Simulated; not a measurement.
Job for the program: U-BHLYP/def2-TZVPP on C4H4S (SMILES c1ccsc1), 2S+1 = 1, a spin state set in the input, which need not be the lowest.

Input:
```yaml
crystal:
  periodic: [false, false, false]
  atoms:
    - {symbol: C, position_ang: [0.46400788, -1.20661980, 0.66225816]}
    - {symbol: C, position_ang: [-0.93310442, -0.99280528, 0.50346236]}
    - {symbol: C, position_ang: [-1.21409401, 0.18055045, -0.13517346]}
    - {symbol: S, position_ang: [0.22017446, 1.03231894, -0.54714088]}
    - {symbol: C, position_ang: [1.21192332, -0.19072803, 0.14056770]}
    - {symbol: H, position_ang: [0.89205887, -2.07488850, 1.14177859]}
    - {symbol: H, position_ang: [-1.69275910, -1.67930713, 0.84798815]}
    - {symbol: H, position_ang: [-2.17930164, 0.58894909, -0.38479630]}
    - {symbol: H, position_ang: [2.28481378, -0.09424057, 0.12259511]}
basis:
  gaussian:
    orbitals: def2-TZVPP
hamiltonian:
  xc: {name: BHLYP}
magnetization: {spin_polarized: true, initial_magnetization: 0}
```

Program output:

```
WARN dft: RAYON_NUM_THREADS=6 ignored (pool sized by the plan → 6); use --threads N
Functional definition: BHLYP
integrals: 0.15 GiB planned
1455 factors; their error is unknown
mean field: 1.83 GiB planned
mean field evaluation 1: about -15039.4204 eV, gradient 4.0e1 eV
mean field evaluation 2: about -15035.4896 eV, gradient 4.8e1 eV
mean field evaluation 4: about -15047.1880 eV, gradient 2.9e0 eV
mean field evaluation 8: about -15047.2292 eV, gradient 5.3e-2 eV
mean field evaluation 16: about -15047.2809 eV, gradient 5.5e-5 eV
mean field -15047.28086050 eV, -552.9773722101 hartree, gradient 5.5e-5 eV, S^2 0.000000; 0 other end points of the search recorded, 0 dependent functions left out
reference -15047.28102166 eV, -552.9773781327 hartree; 22, 22 occupied and 200, 200 virtual orbitals, 1455 factors
Total energy: -15047.28102166 eV, -552.9773781327 hartree
```

The run converged.

Cost: around 13 core-seconds (rough).
